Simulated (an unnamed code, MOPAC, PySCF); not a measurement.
Pair of molecules: C2H4 (SMILES C=C) (first 6 atoms) with C2H2 (SMILES C#C); geometry from B3LYP-D3(BJ)/def2-TZVP, rigid monomers moved along the line of their centres of mass till C2···H9 is 3.87 Å.
(charge 0, multiplicity 1):
```csv
atom,x (Å),y (Å),z (Å)
C,-0.7172,-0.1881,-0.1177
C,0.6038,-0.0871,-0.1616
H,-1.3570,0.6850,-0.1639
H,-1.2126,-1.1480,-0.0357
H,1.2435,-0.9603,-0.1174
H,1.0992,0.8726,-0.2454
C,0.1005,0.2441,4.7241
C,0.1430,0.3429,5.9167
H,0.0628,0.1567,3.6630
H,0.1808,0.4303,6.9750
```

Counterpoise-corrected where a basis set is named; no monomer relaxation. Rows marked so take none.

Correlated levels freeze the cores. CBS(a, b) extrapolates the correlation energy as X⁻³ and adds the Hartree–Fock energy of set b. Rows in 3-21G, 6-31G*, STO-3G carry no dispersion term and start afresh at each structure (6-31G* with six Cartesian d functions). MP2/6-31G* freezes PySCF's default core. The state that PM7 reach isn't checked; PM7 holds dispersion and hydrogen-bond terms.

Run with the unnamed code with Gaussian orbitals; MOPAC for PM7 (differences of heats of formation); PySCF for 3-21G rows, 6-31G* rows, STO-3G rows, the dispersion terms.

Other levels give for the interaction energy: PBE/def2-TZVPPD -2.3; B3LYP/def2-TZVPPD -1.5; B3LYP-D3(BJ)/def2-TZVPPD -2.7; wB97M-V/def2-TZVPPD -2.8; MP2/CBS(aug-cc-pVDZ, aug-cc-pVTZ) + ΔCCSD(T)/aug-cc-pVDZ -2.7 kJ/mol.

Question: What do these common cheap choices give for the same quantity: PM7, HF/STO-3G (no counterpoise), HF/3-21G (no counterpoise), HF/6-31G* (no counterpoise), B3LYP/3-21G (no counterpoise), B3LYP/6-31G*, MP2/6-31G*, MP2/6-31G* (no counterpoise)?

Answer: PM7 -1.8; HF/STO-3G (no counterpoise) -0.6; HF/3-21G (no counterpoise) -3.7; HF/6-31G* (no counterpoise) -3.6; B3LYP/3-21G (no counterpoise) -3.3; B3LYP/6-31G* -1.8; MP2/6-31G* -2.3; MP2/6-31G* (no counterpoise) -3.8 kJ/mol. They span -3.8 to -0.6 kJ/mol.
